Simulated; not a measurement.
Mulliken charges of C₃H₅NS, SMILES `C=C=NCS` from r2SCAN/def2-TZVPP (PBE0-D4/def2-TZVP geometry).

```tsv
atom	x (Å)	y (Å)	z (Å)	charge (e)
C1	-0.488	0.385	-2.202	-0.274
C2	-0.047	-0.116	-1.080	0.071
N3	0.419	-0.616	-0.076	-0.197
C4	-0.113	-0.353	1.245	0.099
S5	0.962	0.727	2.214	-0.169
H6	-1.245	-0.136	-2.773	0.111
H7	-0.096	1.323	-2.570	0.112
H8	-1.080	0.159	1.214	0.066
H9	-0.231	-1.304	1.762	0.088
H10	2.003	-0.119	2.270	0.093
```

By hand: the dipole of these point charges (1 e Å = 4.8032 D).

Σ q r = (-0.180, -0.132, 0.141) e Å, of length 0.264 e Å = 1.27 D.

How does the dipole of the full density compare? (Best estimate.)

The calculation gave: (-0.205, -0.101, -0.029) e Å, 1.11 D; the point charges give 1.14 times that, at 41° from its direction.

Point charges leave out the atoms' own dipoles, such as those of lone pairs, and Mulliken's split depends on the basis, so the two needn't agree.

Wall-clock times of runs on this molecule (10 atoms): PBE0-D4/def2-TZVPP single point, 3.1 s; PBE0-D4/def2-TZVP relaxation, 37 s. They ran on 4 threads of Arm Neoverse V1. The hosts were shared, so the times are rough. The program was a development build.
